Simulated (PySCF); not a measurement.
# C5H12S (3-methyl-2-butanethiol): levels of theory compared

We compute a comparison of 6 runs (B2PLYP/6-31G*, B3LYP/6-31G*, CAM-B3LYP/6-31G*, M06-2X/6-31G*, M06-L/6-31G*, r2SCAN/6-31G*) of C5H12S (3-methyl-2-butanethiol). The job is set up through a Python script.

Program for the calculation: PySCF 2.14.0.

1 further run of the same task is left out (set aside as unsound or not needed).

## Step 1: The system as given

The species is C5H12S (18 atoms), meant as a singlet with charge 0. SMILES: `CC(C)C(C)S`. The coordinates come from a GFN2-xTB relaxation. This is one conformer, not always the lowest.

Some bond lengths: C1–C2 1.529 Å, C2–C3 1.528 Å, C2–C4 1.532 Å, C4–C5 1.521 Å, C4–S6 1.850 Å, C1–H7 1.086 Å, C1–H8 1.088 Å, C1–H9 1.087 Å, C2–H10 1.096 Å, C3–H11 1.088 Å, C3–H12 1.087 Å, C3–H13 1.087 Å, C4–H14 1.094 Å, C5–H15 1.087 Å, C5–H16 1.089 Å, C5–H17 1.088 Å. Some angles: C1–C2–C3 109.4°, C1–C2–C4 111.3°, C3–C2–C4 110.7°, C2–C4–C5 113.8°, C2–C4–S6 107.9°, C5–C4–S6 108.7°, C1–C2–H10 108.8°, C3–C2–H10 108.7°, C4–C2–H10 107.9°, C2–C1–H7 111.7°.

## Step 2: A single-point energy at B2PLYP/6-31G(d) (spherical functions) (run 1)

Contents of input.py:

```python
from pyscf import gto, dft, mp

system = gto.Mole()
system.atom = '''
C    0.200170  -0.924780   1.468940
C    0.653110  -0.057450   0.294280
C    1.720450  -0.802890  -0.505870
C   -0.528130   0.323860  -0.604400
C   -1.668750   1.004040   0.136200
S    0.097980   1.473450  -1.911830
H   -0.433100  -0.370700   2.155950
H   -0.346990  -1.794510   1.110080
H    1.069750  -1.272990   2.021100
H    1.090860   0.867820   0.686260
H    1.319520  -1.739460  -0.888860
H    2.576420  -1.027020   0.125860
H    2.063860  -0.204820  -1.345900
H   -0.891590  -0.564520  -1.129560
H   -2.137280   0.314560   0.833940
H   -2.430560   1.342760  -0.563960
H   -1.298720   1.867560   0.684750
H   -1.057020   1.565090  -2.566970
'''
system.max_memory = 1860
system.verbose = 3
system.spin = 0
system.basis = '6-31g*'
system.build()

calc0 = dft.RKS(system)
calc0.xc = '0.53*HF + 0.47*B88, 0.73*LYP'
calc0.grids.level = 5
calc0.conv_tol = 1e-10
calc0.kernel()
if not calc0.converged:
    calc0 = calc0.newton().run(calc0.mo_coeff, calc0.mo_occ)

pt = mp.MP2(calc0, frozen=10).run()
e_final = calc0.e_tot + 0.27 * pt.e_corr
print('PT2 part  %.8f' % (0.27 * pt.e_corr))
print('E(%s) = %.9f' % ('B2PLYP', e_final))
```

Started as:

```console
$ OMP_NUM_THREADS=1 python input.py
```

The log of the run:

```text
converged SCF energy = -595.253767360858
E(RMP2) = -596.205174936389  E_corr = -0.951407575531331
E(SCS-RMP2) = -596.19847305763  E_corr = -0.944705696771904
PT2 part  -0.25688005
E(B2PLYP) = -595.510647406
```

Run time: 47 s. Hardware: 1 thread of Intel Xeon at 2.70GHz, shared host; peak memory 0.63 GiB.

## Step 3: A single-point energy at B3LYP/6-31G(d) (spherical functions) (run 2)

Contents of geometry.xyz:

```xyz
18

C      0.200170    -0.924780     1.468940
C      0.653110    -0.057450     0.294280
C      1.720450    -0.802890    -0.505870
C     -0.528130     0.323860    -0.604400
C     -1.668750     1.004040     0.136200
S      0.097980     1.473450    -1.911830
H     -0.433100    -0.370700     2.155950
H     -0.346990    -1.794510     1.110080
H      1.069750    -1.272990     2.021100
H      1.090860     0.867820     0.686260
H      1.319520    -1.739460    -0.888860
H      2.576420    -1.027020     0.125860
H      2.063860    -0.204820    -1.345900
H     -0.891590    -0.564520    -1.129560
H     -2.137280     0.314560     0.833940
H     -2.430560     1.342760    -0.563960
H     -1.298720     1.867560     0.684750
H     -1.057020     1.565090    -2.566970
```

Contents of job.py:

```python
from pyscf import gto, dft

mol = gto.M(
    atom='geometry.xyz',
    charge=0,
    basis='6-31g*',
    verbose=4,
    max_memory=1860,
    spin=0,
)

mf = dft.RKS(mol, xc='b3lyp')
mf.conv_tol = 1e-10
mf.grids.level = 5
mf.kernel()
if not mf.converged:
    mf = mf.newton().run(mf.mo_coeff, mf.mo_occ)

etot = mf.e_tot
print('E = %.10f Eh' % etot)
```

Started as:

```console
$ OMP_NUM_THREADS=1 python job.py
```

The log of the run:

```text
PySCF version 2.14.0

[... 86 lines left out ...]
converged SCF energy = -595.944445082136
E = -595.9444450821 Eh
```

It took 73 s on 1 thread of Intel Xeon at 2.70GHz, shared host; peak memory 0.63 GiB.

Runs 3 to 5 aren't shown in full; the table further down has their settings and results.

## Step 4: A single-point energy at r2SCAN/6-31G(d) (spherical functions) (run 6)

Contents of input.py:

```python
from pyscf import gto, dft

mol = gto.Mole()
mol.atom = [
    ('C', (0.200170, -0.924780, 1.468940)),
    ('C', (0.653110, -0.057450, 0.294280)),
    ('C', (1.720450, -0.802890, -0.505870)),
    ('C', (-0.528130, 0.323860, -0.604400)),
    ('C', (-1.668750, 1.004040, 0.136200)),
    ('S', (0.097980, 1.473450, -1.911830)),
    ('H', (-0.433100, -0.370700, 2.155950)),
    ('H', (-0.346990, -1.794510, 1.110080)),
    ('H', (1.069750, -1.272990, 2.021100)),
    ('H', (1.090860, 0.867820, 0.686260)),
    ('H', (1.319520, -1.739460, -0.888860)),
    ('H', (2.576420, -1.027020, 0.125860)),
    ('H', (2.063860, -0.204820, -1.345900)),
    ('H', (-0.891590, -0.564520, -1.129560)),
    ('H', (-2.137280, 0.314560, 0.833940)),
    ('H', (-2.430560, 1.342760, -0.563960)),
    ('H', (-1.298720, 1.867560, 0.684750)),
    ('H', (-1.057020, 1.565090, -2.566970)),
]
mol.basis = '6-31g*'
mol.max_memory = 1860
mol.verbose = 3
mol.charge = 0
mol.build()

mf = dft.RKS(mol, xc='r2scan')
mf.conv_tol = 1e-10
mf.grids.level = 5
mf.kernel()
if not mf.converged:
    mf = mf.newton().run(mf.mo_coeff, mf.mo_occ)

e_final = mf.e_tot
print('Final energy', e_final)
```

Started as:

```console
$ OMP_NUM_THREADS=1 python input.py
```

The log of the run:

```text
converged SCF energy = -595.763667737435
Final energy -595.7636677374354
```

Run time: 92 s. Hardware: 1 thread of Intel Xeon at 2.70GHz, shared host; peak memory 0.69 GiB.

## Step 5: All runs side by side

```csv
run,level,frozen core orbitals,energy (Eh),dipole moment (D),HOMO energy (eV),LUMO energy (eV),wall time
1,B2PLYP/6-31G* (spherical functions),10,-595.510647,1.80,-7.59,2.43,47 s
2,B3LYP/6-31G* (spherical functions),–,-595.944445,1.77,-6.25,0.79,73 s
3,CAM-B3LYP/6-31G* (spherical functions),–,-595.806882,1.79,-7.86,2.19,2 min
4,M06-2X/6-31G* (spherical functions),–,-595.796861,1.78,-7.74,1.86,1.8 min
5,M06-L/6-31G* (spherical functions),–,-595.886655,1.78,-5.57,0.23,1.7 min
6,r2SCAN/6-31G* (spherical functions),–,-595.763668,1.87,-5.53,0.23,92 s
```

## Step 6: Results

| quantity | value |
| --- | --- |
| run 6: total energy | -595.76367 Eh |
| run 6: dipole moment | 1.87 D |
| run 6: HOMO energy | -5.53 eV |
| run 6: LUMO energy | 0.23 eV |
| run 6: HOMO–LUMO gap | 5.76 eV |

**Reading.** The dipole moment (its size) runs from 1.77 D (B3LYP/6-31G*) to 1.87 D (r2SCAN/6-31G*). The HOMO–LUMO gap runs from 5.76 eV (r2SCAN/6-31G*) to 10.05 eV (CAM-B3LYP/6-31G*). Totals of different functionals can't be ranked against each other. All runs together took 9.1 min, the longest 2 min.
